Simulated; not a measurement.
## Nudged elastic band run: CH8BP

Input:

```yaml
crystal:
  periodic: [false, false, false]
  atoms:
    - { symbol: B, position_ang: [0.069418, 0.575566, 0.382594] }
    - { symbol: C, position_ang: [0.078416, 0.792131, 1.938836] }
    - { symbol: H, position_ang: [-0.85099, 0.504164, 2.434854] }
    - { symbol: H, position_ang: [0.927721, 0.331657, 2.448271] }
    - { symbol: H, position_ang: [0.183063, 1.88051, 2.079324] }
    - { symbol: H, position_ang: [1.095327, 0.423396, -0.226836] }
    - { symbol: H, position_ang: [-0.957983, 0.616964, -0.24203] }
    - { symbol: P, position_ang: [-0.286758, -4.010735, 0.501124] }
    - { symbol: H, position_ang: [-0.779797, -3.156204, -0.518259] }
    - { symbol: H, position_ang: [1.008153, -3.432375, 0.540146] }
    - { symbol: H, position_ang: [-0.80507, -3.243772, 1.576677] }
basis:
  gaussian: { orbitals: cc-pVDZ }
hamiltonian:
  xc: hf
neb:
  order_check: false
  images: 7
  f_tol: 0.03
  max_iterations: 60
  final_atoms:
    - { symbol: B, position_ang: [0.25319593, -1.13463204, -0.80629174] }
    - { symbol: C, position_ang: [-0.29299604, 0.69219211, 3.16124498] }
    - { symbol: H, position_ang: [-0.72521994, 1.14004993, 4.05711784] }
    - { symbol: H, position_ang: [0.79480911, 0.69319226, 3.24290837] }
    - { symbol: H, position_ang: [-0.59246748, 1.27111978, 2.2862231] }
    - { symbol: H, position_ang: [1.32477132, -0.6223161, -0.65955961] }
    - { symbol: H, position_ang: [-0.68188323, -0.47838975, -1.16329451] }
    - { symbol: P, position_ang: [-0.01039296, -2.94794995, -0.27736635] }
    - { symbol: H, position_ang: [-0.91105129, -3.4235443, -1.25597386] }
    - { symbol: H, position_ang: [1.17188163, -3.57439415, -0.73008336] }
    - { symbol: H, position_ang: [-0.64914705, -0.33402579, 3.05977612] }
  initial_path:
    images:
      - { positions_ang: [[0.069418, 0.575566, 0.382594], [0.078416, 0.792131, 1.938836], [-0.85099, 0.504164, 2.434854], [0.927721, 0.331657, 2.448271], [0.183063, 1.88051, 2.079324], [1.095327, 0.423396, -0.226836], [-0.957983, 0.616964, -0.24203], [-0.286758, -4.010735, 0.501124], [-0.779797, -3.156204, -0.518259], [1.008153, -3.432375, 0.540146], [-0.80507, -3.243772, 1.576677]] }
      - { positions_ang: [[0.05291599, 0.4363276, 0.29076174], [0.05703013, 0.5895704, 1.94534966], [-0.89023017, 0.29397497, 2.40715387], [0.88584266, 0.0651804, 2.41773317], [0.19238583, 1.65927619, 2.14843935], [1.08077202, 0.32560943, -0.31362836], [-0.9744514, 0.46956951, -0.32783156], [-0.28462715, -3.52627765, 0.54368799], [-0.79431452, -3.07503634, -0.48635302], [1.00018873, -3.23116265, 0.66473067], [-0.64401211, -2.72572987, 1.62465748]] }
      - { positions_ang: [[0.03641398, 0.29708921, 0.19892948], [0.03564427, 0.3870098, 1.95186332], [-0.92947034, 0.08378593, 2.37945373], [0.84396432, -0.2012962, 2.38719534], [0.20170866, 1.43804239, 2.21755471], [1.06621703, 0.22782286, -0.40042071], [-0.9909198, 0.32217503, -0.41363312], [-0.28249631, -3.0418203, 0.58625198], [-0.80883205, -2.99386868, -0.45444704], [0.99222445, -3.0299503, 0.78931533], [-0.48295423, -2.20768774, 1.67263797]] }
      - { positions_ang: [[0.01991198, 0.15785081, 0.10709722], [0.0142584, 0.1844492, 1.95837698], [-0.96871052, -0.1264031, 2.3517536], [0.80208598, -0.4677728, 2.35665751], [0.2110315, 1.21680858, 2.28667006], [1.05166205, 0.13003629, -0.48721307], [-1.0073882, 0.17478054, -0.49943468], [-0.28036546, -2.55736295, 0.62881597], [-0.82334957, -2.91270101, -0.42254105], [0.98426018, -2.82873795, 0.9139], [-0.32189634, -1.68964561, 1.72061845]] }
      - { positions_ang: [[0.00340997, 0.01861242, 0.01526495], [-0.00712746, -0.0181114, 1.96489064], [-1.00795069, -0.33659214, 2.32405347], [0.76020764, -0.7342494, 2.32611969], [0.22035433, 0.99557477, 2.35578542], [1.03710707, 0.03224972, -0.57400543], [-1.02385659, 0.02738606, -0.58523624], [-0.27823461, -2.07290561, 0.67137996], [-0.83786709, -2.83153335, -0.39063507], [0.9762959, -2.6275256, 1.03848467], [-0.16083846, -1.17160348, 1.76859894]] }
      - { positions_ang: [[0.06585646, -0.2696987, -0.19012422], [-0.07859461, 0.15946448, 2.26397923], [-0.937268, 0.03256838, 2.75731956], [0.76885801, -0.37738898, 2.55531686], [0.01714888, 1.06446103, 2.33839484], [1.10902313, -0.13139173, -0.59539397], [-0.93836325, -0.0990579, -0.7297508], [-0.2112742, -2.29166669, 0.43419338], [-0.85616314, -2.97953609, -0.60696977], [1.02519233, -2.86424274, 0.59634266], [-0.28291561, -0.96220906, 2.09139324]] }
      - { positions_ang: [[0.12830295, -0.55800981, -0.39551339], [-0.15006175, 0.33704036, 2.56306781], [-0.86658532, 0.4017289, 3.19058565], [0.77750838, -0.02052857, 2.78451403], [-0.18605657, 1.13334728, 2.32100426], [1.18093919, -0.29503319, -0.61678252], [-0.85286991, -0.22550185, -0.87426537], [-0.14431379, -2.51042778, 0.19700681], [-0.87445919, -3.12753883, -0.82330447], [1.07408876, -3.10095988, 0.15420065], [-0.40499275, -0.75281464, 2.41418753]] }
      - { positions_ang: [[0.19074944, -0.84632093, -0.60090256], [-0.22152889, 0.51461624, 2.8621564], [-0.79590263, 0.77088941, 3.62385175], [0.78615875, 0.33633185, 3.0137112], [-0.38926202, 1.20223353, 2.30361368], [1.25285526, -0.45867465, -0.63817106], [-0.76737657, -0.3519458, -1.01877994], [-0.07735337, -2.72918886, -0.04017977], [-0.89275524, -3.27554156, -1.03963916], [1.1229852, -3.33767702, -0.28794135], [-0.5270699, -0.54342021, 2.73698183]] }
      - { positions_ang: [[0.25319593, -1.13463204, -0.80629174], [-0.29299604, 0.69219211, 3.16124498], [-0.72521994, 1.14004993, 4.05711784], [0.79480911, 0.69319226, 3.24290837], [-0.59246748, 1.27111978, 2.2862231], [1.32477132, -0.6223161, -0.65955961], [-0.68188323, -0.47838975, -1.16329451], [-0.01039296, -2.94794995, -0.27736635], [-0.91105129, -3.4235443, -1.25597386], [1.17188163, -3.57439415, -0.73008336], [-0.64914705, -0.33402579, 3.05977612]] }
```

Command:

```bash
$ dft run input.yaml --threads 1 --pin off --max-ram 2048MiB --backend cpu --events-out ev --progress --plain --runs-dir out
```

Output, in part (warnings, iteration lines, the closing report on the highest movable image, with atoms numbered from 0):

```
NEB end point (image 0): max|allowed force component| = 1.153e-2 eV/Å (the criterion of neb.relax_end_points is 1.000e-2)
NEB end point (image 8): max|allowed force component| = 1.531e-2 eV/Å (the criterion of neb.relax_end_points is 1.000e-2)
NEB iter   1: max|band force component| = 2.098e1 eV/Å  barrier→ = 6.5694 eV  barrier← = 6.7723 eV  Δτ_max = 0.2000 Å  (296 SCF iters)
NEB iter   2: max|band force component| = 4.399e0 eV/Å  barrier→ = 4.2345 eV  barrier← = 4.4374 eV  Δτ_max = 0.2000 Å  (214 SCF iters)
NEB iter   3: max|band force component| = 2.812e0 eV/Å  barrier→ = 3.6435 eV  barrier← = 3.8464 eV  Δτ_max = 0.2000 Å  (211 SCF iters)
NEB iter   4: max|band force component| = 2.108e0 eV/Å  barrier→ = 3.7756 eV  barrier← = 3.9785 eV  Δτ_max = 0.2000 Å  (210 SCF iters)
NEB iter   5: max|band force component| = 1.571e0 eV/Å  barrier→ = 3.1577 eV  barrier← = 3.3606 eV  Δτ_max = 0.1013 Å  (217 SCF iters)
NEB iter   6: max|band force component| = 1.218e0 eV/Å  barrier→ = 2.8107 eV  barrier← = 3.0136 eV  Δτ_max = 0.1002 Å  (208 SCF iters)
NEB iter   7: max|band force component| = 5.564e-1 eV/Å  barrier→ = 2.6456 eV  barrier← = 2.8485 eV  Δτ_max = 0.1946 Å  (214 SCF iters)
NEB iter   8: max|band force component| = 2.366e0 eV/Å  barrier→ = 2.2490 eV  barrier← = 2.4519 eV  Δτ_max = 0.0989 Å  (211 SCF iters)
NEB iter   9: max|band force component| = 1.189e0 eV/Å  barrier→ = 1.9834 eV  barrier← = 2.1863 eV  Δτ_max = 0.0936 Å  (211 SCF iters)
NEB iter  10: max|band force component| = 1.803e0 eV/Å  barrier→ = 2.0194 eV  barrier← = 2.2223 eV  CI = image 4  Δτ_max = 0.2000 Å  (212 SCF iters)
NEB iter  11: max|band force component| = 1.627e0 eV/Å  barrier→ = 2.7019 eV  barrier← = 2.9048 eV  CI = image 4  Δτ_max = 0.1003 Å  (215 SCF iters)
NEB iter  12: max|band force component| = 1.497e0 eV/Å  barrier→ = 2.4757 eV  barrier← = 2.6786 eV  CI = image 4  Δτ_max = 0.1947 Å  (214 SCF iters)
NEB iter  13: max|band force component| = 6.060e-1 eV/Å  barrier→ = 2.2505 eV  barrier← = 2.4534 eV  CI = image 4  Δτ_max = 0.1975 Å  (210 SCF iters)
NEB iter  14: max|band force component| = 3.021e-1 eV/Å  barrier→ = 2.1616 eV  barrier← = 2.3645 eV  CI = image 4  Δτ_max = 0.0994 Å  (214 SCF iters)
NEB iter  15: max|band force component| = 1.654e-1 eV/Å  barrier→ = 2.1521 eV  barrier← = 2.3550 eV  CI = image 4  Δτ_max = 0.0617 Å  (215 SCF iters)
NEB iter  16: max|band force component| = 1.709e-1 eV/Å  barrier→ = 2.1494 eV  barrier← = 2.3523 eV  CI = image 4  Δτ_max = 0.0619 Å  (216 SCF iters)
NEB iter  17: max|band force component| = 1.373e-1 eV/Å  barrier→ = 2.1451 eV  barrier← = 2.3480 eV  CI = image 4  Δτ_max = 0.0660 Å  (218 SCF iters)
NEB iter  18: max|band force component| = 7.040e-2 eV/Å  barrier→ = 2.1421 eV  barrier← = 2.3450 eV  CI = image 4  Δτ_max = 0.0375 Å  (217 SCF iters)
NEB iter  19: max|band force component| = 1.291e-1 eV/Å  barrier→ = 2.1409 eV  barrier← = 2.3438 eV  CI = image 4  Δτ_max = 0.0188 Å  (220 SCF iters)
NEB iter  20: max|band force component| = 1.747e-1 eV/Å  barrier→ = 2.1405 eV  barrier← = 2.3434 eV  CI = image 4  Δτ_max = 0.0094 Å  (222 SCF iters)
NEB iter  21: max|band force component| = 4.448e-2 eV/Å  barrier→ = 2.1403 eV  barrier← = 2.3432 eV  CI = image 4  Δτ_max = 0.0188 Å  (215 SCF iters)
NEB iter  22: max|band force component| = 9.390e-3 eV/Å  barrier→ = 2.1403 eV  barrier← = 2.3432 eV  CI = image 4  Δτ_max = 0.0000 Å  (417 SCF iters)
Total energy: -11097.85924907 eV, -407.8388050040 hartree
Atom 0 at    -0.080066    -0.447475     0.405895 Å, force    -0.003466     0.001497     0.007291 eV/Å
Atom 1 at    -0.004151     0.188116     2.065011 Å, force    -0.002334    -0.001810    -0.006725 eV/Å
Atom 2 at    -0.890489     0.059116     2.686951 Å, force     0.000413    -0.000085     0.000009 eV/Å
Atom 3 at     0.887691    -0.081137     2.630604 Å, force    -0.000342    -0.000089     0.000992 eV/Å
Atom 4 at     0.066294     1.237734     1.783783 Å, force     0.001107     0.000835     0.000723 eV/Å
Atom 5 at     0.982315    -0.275560    -0.109625 Å, force     0.000208     0.000120    -0.000734 eV/Å
Atom 6 at    -1.118624    -0.087543    -0.068314 Å, force     0.001356     0.000526    -0.000908 eV/Å
Atom 7 at    -0.396309    -2.631119     0.491303 Å, force    -0.001756    -0.002601    -0.000042 eV/Å
Atom 8 at    -0.552656    -2.538699    -0.908326 Å, force     0.000027     0.000425    -0.000639 eV/Å
Atom 9 at     0.969542    -3.004598     0.467003 Å, force     0.000764    -0.000009     0.000178 eV/Å
Atom 10 at    -0.182047    -1.137532     1.470416 Å, force     0.004024     0.001191    -0.000143 eV/Å
Dipole moment:     0.109189     0.096186     0.230507 e Å
```

The run converged. Neighbouring images differ by up to 1.8 eV, so the band resolves the path poorly. A vibrational analysis at the climbing image gives one clearly imaginary mode, 1442i cm⁻¹: a first-order saddle point. The orbitals stay closed-shell, which can raise the energy where a bond breaks towards radicals; this wasn't checked here.

Final band (atoms are numbered from 1 in the order of the input):

```csv
image,path coordinate (Å),energy (kcal/mol),B1–C2 (Å),P8–H11 (Å),B1–P8 (Å)
0,0.00,0.0,1.57,1.42,4.60
1,1.07,0.3,1.57,1.42,3.92
2,2.14,4.7,1.57,1.41,3.18
3,3.21,36.9,1.64,1.39,2.01
4,4.28,49.4,1.78,1.80,2.21
5,5.40,8.4,2.60,2.47,1.95
6,6.52,-1.9,3.21,2.95,1.92
7,7.64,-4.5,3.81,3.59,1.91
8,8.76,-4.7,4.40,4.29,1.91
```

Time of the run: 3.1 min on 1 thread of Arm Neoverse V2, on a shared host, peak memory 0.16 GiB.
